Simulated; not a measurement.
We consider rock-salt RbI, described by PBE (plane waves, PAW).

A relaxed, unreconstructed slab of the (100) face has 8 atoms, two equal faces of 27.958 Å² each and an energy of -43132.9187 eV. A bulk cell of 4 atoms with the same orientation and in-plane k mesh has -21566.5909 eV. Energies are extrapolated to zero smearing.

Run with plane-wave cutoff 500 eV, 6×6×1 k mesh (along the axes of the cell as run), gaussian smearing 0.02 eV, scalar-relativistic PAW data made under PBE.

Worked out: γ = (E_slab − N E_bulk per atom)/2A = [-43132.9187 − 8 × (-21566.5909/4)]/(2 × 27.958) = 0.0047 eV/Å². With 16.022 J/m² per eV/Å² this is 0.08 J/m², or 0.13 eV per surface cell and face.
